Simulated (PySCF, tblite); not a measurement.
**C₄H₁₀O₂, a complex of two parts: infrared bands, interaction energy, NMR shifts and K edges**

Wanted: the infrared bands, interaction energy, NMR shifts and K edges for `O` with `C1CCOC1`.

Computed with tblite 0.8.0 and PySCF 2.14.0; each step states its level. No surroundings beyond the atoms listed, unless a continuum is named. Atoms count from 0, parts from 1.

## 1. The system as given

16 atoms, charge 0, multiplicity 1; geometry: rigid parts in contact. Parts: 1 = atoms 0–2, `O`, charge 0; 2 = atoms 3–15, `C1CCOC1`, charge 0.

## 2. Docking the parts with GFN2-xTB

Job settings and geometry (Å):

```
{"job": {"kind": "dock", "xc": "GFN2-xTB", "basis": "xTB"}, "charge": 0, "multiplicity": 1, "parts": [{"atoms": "0-2", "charge": 0, "multiplicity": 1}, {"atoms": "3-15", "charge": 0, "multiplicity": 1}]}
O     -0.001095     0.379363    -0.001063
H     -0.771624    -0.191904     0.005961
H      0.772719    -0.187459    -0.004899
C      4.373618    -1.162517     2.298468
C      4.594618    -1.451851     0.804028
C      3.178469    -1.769901     0.285902
O      2.279554    -1.248774     1.238297
C      2.879173    -1.462191     2.494862
H      4.579438    -0.117057     2.523047
H      4.994001    -1.783568     2.940898
H      5.006127    -0.582400     0.294437
H      5.265771    -2.293461     0.643720
H      3.041140    -2.858621     0.199318
H      2.950634    -1.306497    -0.674330
H      2.737479    -2.508421     2.807330
H      2.390687    -0.805312     3.214316
```

Level: GFN2-xTB search for minima from random contacts, gas phase.

The run is started by

```sh
$ OMP_NUM_THREADS=1 python cluster_run.py task.json out
```

The driver reads the jobs from task.json and runs them one after another.

Standard output:

```text
step      E/eV     max force
  0    -592.71985    0.248
  1    -592.72150    0.239
  2    -592.72626    0.341
  3    -592.73409    0.606
  4    -592.74155    0.693
  5    -592.75670    0.611
  6    -592.76841    0.220
  7    -592.77371    0.642
  8    -592.78130    0.195
  9    -592.78462    0.128
 10    -592.78601    0.094
 11    -592.78685    0.070
 12    -592.78743    0.067
 13    -592.78785    0.067
 14    -592.78829    0.078
 15    -592.78875    0.075
 16    -592.78927    0.074
 17    -592.78985    0.084
 18    -592.79049    0.102
 19    -592.79130    0.092
 20    -592.79241    0.102
 21    -592.79374    0.102
 22    -592.79505    0.092
 23    -592.79631    0.115
 24    -592.79735    0.098
 25    -592.79787    0.052
 26    -592.79818    0.039
 27    -592.79841    0.036
 28    -592.79861    0.056
 29    -592.79882    0.064
 30    -592.79905    0.059
 31    -592.79932    0.044
 32    -592.79957    0.040
 33    -592.79976    0.035
 34    -592.79989    0.031
 35    -592.80003    0.041
 36    -592.80026    0.050
 37    -592.80057    0.046
 38    -592.80087    0.039
 39    -592.80108    0.032
 40    -592.80122    0.032
 41    -592.80137    0.034
 42    -592.80149    0.025
 43    -592.80157    0.022
 44    -592.80161    0.016
 45    -592.80165    0.018
 46    -592.80169    0.017
 47    -592.80173    0.018
 48    -592.80178    0.020
 49    -592.80184    0.020
 50    -592.80193    0.027
 51    -592.80206    0.034
 52    -592.80222    0.038
 53    -592.80245    0.038
 54    -592.80281    0.050
 55    -592.80339    0.066
 56    -592.80413    0.066
 57    -592.80477    0.055
 58    -592.80510    0.035
 59    -592.80532    0.039
 60    -592.80549    0.059
 61    -592.80565    0.034
 62    -592.80577    0.029
 63    -592.80594    0.041
 64    -592.80608    0.047
 65    -592.80645    0.051
 66    -592.80686    0.060
 67    -592.80736    0.075
 68    -592.80786    0.079
 69    -592.80855    0.074
 70    -592.80968    0.088
 71    -592.81119    0.117
 72    -592.80250    0.855
 73    -592.81358    0.092
 74    -592.81495    0.076
 75    -592.81578    0.499
 76    -592.81822    0.062
 77    -592.81911    0.059
 78    -592.81966    0.315
 79    -592.82054    0.138
 80    -592.82128    0.083
 81    -592.82328    0.080
 82    -592.82424    0.183
 83    -592.82520    0.068
 84    -592.82593    0.060
 85    -592.82660    0.062
 86    -592.82745    0.083
 87    -592.82826    0.110
 88    -592.82845    0.107
 89    -592.82941    0.100
 90    -592.82997    0.113
 91    -592.83091    0.128
 92    -592.83193    0.098
 93    -592.83308    0.199
 94    -592.83433    0.106
 95    -592.83166    0.447
 96    -592.83559    0.058
 97    -592.83609    0.059
 98    -592.83684    0.123
 99    -592.83732    0.061
100    -592.83816    0.046
101    -592.83860    0.051
102    -592.83915    0.064
103    -592.83936    0.090
104    -592.83979    0.040
105    -592.83995    0.036
106    -592.84011    0.030
107    -592.84028    0.030
108    -592.84044    0.032
109    -592.84059    0.037
110    -592.84077    0.032
111    -592.84095    0.030
112    -592.84112    0.048
113    -592.84126    0.039
114    -592.84140    0.092
115    -592.84156    0.067
116    -592.84188    0.043
117    -592.84217    0.066
118    -592.84253    0.062
119    -592.84311    0.065
120    -592.84371    0.075
121    -592.84438    0.218
122    -592.84479    0.120
123    -592.84570    0.053
124    -592.84617    0.146
125    -592.84662    0.115
126    -592.84707    0.078
127    -592.84727    0.074
128    -592.84762    0.064
129    -592.84784    0.056
130    -592.84798    0.026
131    -592.84802    0.095
132    -592.84811    0.034
133    -592.84817    0.018
134    -592.84827    0.014

distinct minima (kcal/mol above the lowest): 0.00 0.84 4.41
binding energy -5.789 kcal/mol
```

Step by step:

| step | energy from step 0 (eV) | largest force (eV/Å) |
| --- | --- | --- |
| 0 | 0.0000 | 0.2485 |
| 5 | -0.0369 | 0.6106 |
| 10 | -0.0662 | 0.0948 |
| 15 | -0.0689 | 0.0751 |
| 20 | -0.0726 | 0.1015 |
| 25 | -0.0780 | 0.0524 |
| 30 | -0.0792 | 0.0581 |
| 35 | -0.0802 | 0.0404 |
| 40 | -0.0814 | 0.0328 |
| 45 | -0.0818 | 0.0179 |
| 50 | -0.0821 | 0.0274 |
| 55 | -0.0835 | 0.0663 |
| 60 | -0.0856 | 0.0590 |
| 65 | -0.0866 | 0.0507 |
| 70 | -0.0898 | 0.0884 |
| 75 | -0.0959 | 0.4990 |
| 80 | -0.1014 | 0.0825 |
| 85 | -0.1068 | 0.0619 |
| 90 | -0.1101 | 0.1137 |
| 95 | -0.1118 | 0.4472 |
| 100 | -0.1183 | 0.0463 |
| 105 | -0.1201 | 0.0357 |
| 110 | -0.1209 | 0.0320 |
| 115 | -0.1217 | 0.0668 |
| 120 | -0.1239 | 0.0751 |
| 125 | -0.1268 | 0.1151 |
| 130 | -0.1281 | 0.0260 |
| 134 | -0.1284 | 0.0140 |

Close pairs (by a distance rule), those that changed most:

| bond | before (Å) | after (Å) | change (Å) |
| --- | --- | --- | --- |
| O0–H2 | 0.959 | 0.969 | +0.010 |
| O6–C7 | 1.409 | 1.414 | +0.006 |
| C5–O6 | 1.409 | 1.415 | +0.005 |
| C4–C5 | 1.541 | 1.538 | -0.003 |
| C5–H12 | 1.101 | 1.099 | -0.002 |
| C7–H14 | 1.101 | 1.099 | -0.002 |
| C3–C4 | 1.538 | 1.540 | +0.001 |
| C3–C7 | 1.537 | 1.536 | -0.001 |

Contacts between the parts in the structure taken on (a selection, picked against the atoms' radii; other short pairs can be missing):

```
  atoms  distance (Å)  kind (by distance and angle)  angle (°)
H2···O6          1.90                 hydrogen bond        178
```

Minima and a leading contact of each: 0.00 kcal/mol, H2···O6 1.90 Å (hydrogen bond); 0.84 kcal/mol, H1···O6 1.90 Å (hydrogen bond); 4.41 kcal/mol, H13···O0 2.35 Å (weak hydrogen bond).

## 3. Harmonic vibrations: GFN2-xTB

Job settings and geometry (Å):

```
{"job": {"kind": "ir", "xc": "GFN2-xTB", "basis": "xTB"}, "charge": 0, "multiplicity": 1, "parts": [{"atoms": "0-2", "charge": 0, "multiplicity": 1}, {"atoms": "3-15", "charge": 0, "multiplicity": 1}]}
O      1.232737     0.690475     0.451992
H      0.320204     0.636413     0.163937
H      1.495953    -0.212916     0.684947
C      3.933716    -0.890899     2.115195
C      4.275867    -1.271929     0.663348
C      3.138613    -2.228038     0.265203
O      2.076173    -1.963317     1.160798
C      2.687280    -1.735913     2.415861
H      3.692099     0.168476     2.183853
H      4.741259    -1.113694     2.808971
H      4.273572    -0.391570     0.024283
H      5.244992    -1.759120     0.580915
H      3.457015    -3.274027     0.374019
H      2.769103    -2.071410    -0.747996
H      2.969527    -2.697574     2.867393
H      1.962596    -1.235528     3.057576
```

With the program's defaults for keys left out, this is: GFN2-xTB harmonic vibrations, gas phase.

Standard output:

```text
mode    cm-1     km/mol
  1      30.2      1.27
  2      49.1      6.14
  3      68.3      0.40
  4     118.5    125.06
  5     163.6      2.72
  6     292.1     50.72
  7     333.4     87.66
  8     539.8    160.23
  9     639.6      4.56
 10     652.5      2.95
 11     820.5      4.59
 12     874.7      4.33
 13     959.6      6.14
 14     970.7     46.99
 15     981.5      4.24
 16     983.6      5.48
 17    1094.8     48.51
 18    1096.1     15.43
 19    1116.4      2.94
 20    1177.9      5.19
 21    1180.0      1.40
 22    1209.3      1.88
 23    1234.0     19.08
 24    1285.8      2.34
 25    1288.7      1.67
 26    1310.6      0.31
 27    1316.3     13.39
 28    1466.3      1.39
 29    1476.9      1.26
 30    1482.4      0.53
 31    1496.8      3.69
 32    1561.0    122.80
 33    2879.9     36.73
 34    2884.8     89.70
 35    3001.4     18.52
 36    3003.5     24.59
 37    3010.7      1.33
 38    3022.7     33.09
 39    3027.1     65.30
 40    3030.5     24.31
 41    3450.1    306.70
 42    3663.0      6.81
```

The strongest bands and the atoms that carry them:

```
cm⁻¹  km/mol             atoms
 118   125.1           H1 91 %
 333    87.7  H1 43 %, H2 42 %
 540   160.2           H2 95 %
1561   122.8  H2 51 %, H1 41 %
2885    89.7          H12 85 %
3450   306.7           H2 94 %
```

Strongest bands of the parts alone (cm⁻¹, km/mol): part 1: 1539 (133), 3643 (7), 3651 (17); part 2: 2857 (113), 3016 (63), 3019 (54).

On forming the cluster at 298.15 K and 1 atm (harmonic, kcal/mol): zero-point energy +1.76, all enthalpy terms beyond the electronic energy +1.58, −TΔS +8.40.

## 4. Interaction energy: PBE0-D3(BJ)/def2-SVPD

The job, as its differences from that of step 3:

```diff
@@ -1,2 +1,2 @@
-{"job": {"kind": "ir", "xc": "GFN2-xTB", "basis": "xTB"}, "charge": 0, "multiplicity": 1, "parts": [{"atoms": "0-2", "charge": 0, "multiplicity": 1}, {"atoms": "3-15", "charge": 0, "multiplicity": 1}]}
+{"job": {"kind": "inter", "xc": "PBE0", "basis": "def2-SVPD", "disp": "d3bj", "pairs": false}, "charge": 0, "multiplicity": 1, "parts": [{"atoms": "0-2", "charge": 0, "multiplicity": 1}, {"atoms": "3-15", "charge": 0, "multiplicity": 1}]}
 O      1.232737     0.690475     0.451992
```

With the program's defaults for keys left out, this is: PBE0-D3(BJ)/def2-SVPD interaction energy, counterpoise and uncorrected, gas phase.

Standard output:

```text
part 1, own basis, geometry of the cluster
coarse grid: 2328 points
cycle   1  E = -76.2115451092  dE = -2.198e-02  |g| = 6.001e-01  |ddm| = 1.361e+00
cycle   2  E = -76.1131455247  dE =  9.840e-02  |g| = 9.345e-01  |ddm| = 8.592e-01
cycle   3  E = -76.2808175262  dE = -1.677e-01  |g| = 2.893e-02  |ddm| = 5.169e-01
cycle   4  E = -76.2809821348  dE = -1.646e-04  |g| = 4.304e-03  |ddm| = 1.922e-02
cycle   5  E = -76.2809852711  dE = -3.136e-06  |g| = 5.801e-04  |ddm| = 2.425e-03
final grid: 21952 points
cycle   6  E = -76.2955745884  dE = -7.237e-06  |g| = 3.364e-03  |ddm| = 1.147e-02
cycle   7  E = -76.2955722295  dE =  2.359e-06  |g| = 4.909e-03  |ddm| = 4.675e-03
cycle   8  E = -76.2955766396  dE = -4.410e-06  |g| = 6.095e-05  |ddm| = 2.721e-03
cycle   9  E = -76.2955766406  dE = -9.805e-10  |g| = 5.559e-06  |ddm| = 5.832e-05
converged SCF energy = -76.2955766406

part 2, own basis, geometry of the cluster
coarse grid: 10392 points
cycle   1  E = -231.9286358535  dE =  5.364e-01  |g| = 5.078e-01  |ddm| = 5.033e+00
cycle   2  E = -231.8665447652  dE =  6.209e-02  |g| = 7.712e-01  |ddm| = 1.350e+00
cycle   3  E = -231.9827323855  dE = -1.162e-01  |g| = 7.165e-02  |ddm| = 7.603e-01
cycle   4  E = -231.9835916726  dE = -8.593e-04  |g| = 3.086e-02  |ddm| = 1.154e-01
cycle   5  E = -231.9838171074  dE = -2.254e-04  |g| = 6.063e-03  |ddm| = 4.653e-02
cycle   6  E = -231.9838251758  dE = -8.068e-06  |g| = 5.005e-04  |ddm| = 1.435e-02
final grid: 99016 points
cycle   7  E = -232.0255255513  dE = -2.532e-05  |g| = 1.094e-02  |ddm| = 1.176e-01
cycle   8  E = -232.0254997312  dE =  2.582e-05  |g| = 1.599e-02  |ddm| = 2.770e-02
cycle   9  E = -232.0255505453  dE = -5.081e-05  |g| = 1.306e-03  |ddm| = 1.585e-02
cycle  10  E = -232.0255509312  dE = -3.859e-07  |g| = 2.024e-04  |ddm| = 1.640e-03
cycle  11  E = -232.0255509398  dE = -8.593e-09  |g| = 3.255e-05  |ddm| = 5.122e-04
cycle  12  E = -232.0255509400  dE = -2.248e-10  |g| = 1.112e-05  |ddm| = 1.084e-04
converged SCF energy = -232.0255509400

part 1, own basis, relaxed alone
coarse grid: 2328 points
cycle   1  E = -76.2117629344  dE = -1.651e-02  |g| = 6.006e-01  |ddm| = 1.366e+00
cycle   2  E = -76.1153342998  dE =  9.643e-02  |g| = 9.298e-01  |ddm| = 8.551e-01
cycle   3  E = -76.2809022580  dE = -1.656e-01  |g| = 2.877e-02  |ddm| = 5.134e-01
cycle   4  E = -76.2810648927  dE = -1.626e-04  |g| = 4.251e-03  |ddm| = 1.907e-02
cycle   5  E = -76.2810679415  dE = -3.049e-06  |g| = 5.690e-04  |ddm| = 2.385e-03
final grid: 21952 points
cycle   6  E = -76.2955826499  dE = -7.664e-06  |g| = 3.566e-03  |ddm| = 1.276e-02
cycle   7  E = -76.2955800458  dE =  2.604e-06  |g| = 5.189e-03  |ddm| = 4.992e-03
cycle   8  E = -76.2955849623  dE = -4.917e-06  |g| = 5.628e-05  |ddm| = 2.867e-03
cycle   9  E = -76.2955849633  dE = -9.197e-10  |g| = 4.620e-06  |ddm| = 5.990e-05
converged SCF energy = -76.2955849633

part 2, own basis, relaxed alone
coarse grid: 10392 points
cycle   1  E = -231.9295201397  dE =  5.435e-01  |g| = 5.063e-01  |ddm| = 5.011e+00
cycle   2  E = -231.8694156565  dE =  6.010e-02  |g| = 7.638e-01  |ddm| = 1.342e+00
cycle   3  E = -231.9831962596  dE = -1.138e-01  |g| = 7.086e-02  |ddm| = 7.602e-01
cycle   4  E = -231.9840344197  dE = -8.382e-04  |g| = 3.047e-02  |ddm| = 1.141e-01
cycle   5  E = -231.9842541914  dE = -2.198e-04  |g| = 6.062e-03  |ddm| = 4.600e-02
cycle   6  E = -231.9842622727  dE = -8.081e-06  |g| = 4.979e-04  |ddm| = 1.411e-02
final grid: 99016 points
cycle   7  E = -232.0255985247  dE = -2.706e-05  |g| = 1.062e-02  |ddm| = 1.106e-01
cycle   8  E = -232.0255752522  dE =  2.327e-05  |g| = 1.534e-02  |ddm| = 2.602e-02
cycle   9  E = -232.0256221530  dE = -4.690e-05  |g| = 1.256e-03  |ddm| = 1.544e-02
cycle  10  E = -232.0256225100  dE = -3.570e-07  |g| = 1.857e-04  |ddm| = 1.599e-03
cycle  11  E = -232.0256225171  dE = -7.113e-09  |g| = 3.406e-05  |ddm| = 4.708e-04
cycle  12  E = -232.0256225174  dE = -2.528e-10  |g| = 1.148e-05  |ddm| = 1.045e-04
converged SCF energy = -232.0256225174

cluster
final grid: 120968 points
cycle   1  E = -308.3316477372  dE = -7.889e-03  |g| = 2.606e-02  |ddm| = 2.055e+00
cycle   2  E = -308.3317609685  dE = -1.132e-04  |g| = 1.992e-02  |ddm| = 1.478e-01
cycle   3  E = -308.3318495821  dE = -8.861e-05  |g| = 4.736e-03  |ddm| = 4.851e-02
cycle   4  E = -308.3318541024  dE = -4.520e-06  |g| = 1.679e-03  |ddm| = 7.003e-03
cycle   5  E = -308.3318546925  dE = -5.901e-07  |g| = 5.535e-04  |ddm| = 3.299e-03
cycle   6  E = -308.3318547509  dE = -5.837e-08  |g| = 1.543e-04  |ddm| = 7.954e-04
cycle   7  E = -308.3318547561  dE = -5.228e-09  |g| = 2.247e-05  |ddm| = 2.950e-04
cycle   8  E = -308.3318547562  dE = -5.377e-11  |g| = 1.746e-05  |ddm| = 4.883e-05
converged SCF energy = -308.3318547562

part 1 in the basis of the cluster
final grid: 120968 points
cycle   1  E = -76.2965032673  dE = -9.293e-04  |g| = 1.918e-03  |ddm| = 1.039e+00
cycle   2  E = -76.2965047791  dE = -1.512e-06  |g| = 2.893e-04  |ddm| = 4.766e-02
cycle   3  E = -76.2965047692  dE =  9.903e-09  |g| = 4.074e-04  |ddm| = 2.552e-03
cycle   4  E = -76.2965047993  dE = -3.010e-08  |g| = 8.847e-06  |ddm| = 2.751e-04
cycle   5  E = -76.2965047993  dE = -1.890e-11  |g| = 2.451e-06  |ddm| = 3.275e-05
converged SCF energy = -76.2965047993

part 2 in the basis of the cluster
final grid: 120968 points
cycle   1  E = -232.0265220781  dE = -9.691e-04  |g| = 2.575e-03  |ddm| = 1.598e+00
cycle   2  E = -232.0265238616  dE = -1.783e-06  |g| = 1.596e-03  |ddm| = 7.410e-02
cycle   3  E = -232.0265242442  dE = -3.826e-07  |g| = 8.564e-04  |ddm| = 5.834e-03
cycle   4  E = -232.0265243861  dE = -1.419e-07  |g| = 2.238e-04  |ddm| = 1.328e-03
cycle   5  E = -232.0265243952  dE = -9.145e-09  |g| = 4.969e-05  |ddm| = 3.719e-04
cycle   6  E = -232.0265243958  dE = -5.937e-10  |g| = 3.352e-06  |ddm| = 7.461e-05
converged SCF energy = -232.0265243958

Interaction energy (kcal/mol)
  counterpoise       -6.790
  uncorrected        -7.983
  dispersion part    -1.252
  deformation         0.047
  binding            -6.742

Decomposition of the uncorrected value (kcal/mol)
  electrostatic     -10.013
  Pauli               8.361
  orbital            -5.080
  dispersion         -1.252

Charge of each part in the cluster: -0.025 0.025
```

It took 33 s on 1 thread of Intel Xeon 6975P-C, shared host; peak memory 0.62 GiB.

Contacts at this geometry (a selection, picked against the atoms' radii; other short pairs can be missing):

| atoms | distance (Å) | kind (by distance and angle) | angle (°) |
| --- | --- | --- | --- |
| H2···O6 | 1.90 | hydrogen bond | 178 |

The decomposition goes in steps from the parts' own densities: electrostatics between them unchanged, then the rise on making their orbitals orthogonal (called Pauli here; it holds the exchange-correlation between the parts too, so it can be small or negative at long range), then orbital relaxation, then the dispersion term. Charges of the parts share the cluster's density out in proportion to the parts' own densities.

The SCF energies in the log hold no dispersion term; the tabulated energies do.

The parts:

```csv
part,SMILES,deformation (kcal/mol),HOMO alone (eV),charge in the cluster (e)
1,O,0.01,-9.12,-0.025
2,C1CCOC1,0.04,-7.36,0.025
```

0.12 electrons are displaced on forming the cluster; the change lies nearest to O0 21 %; O6 16 %; H2 13 %.

(Part 1 of 4 ends here.)
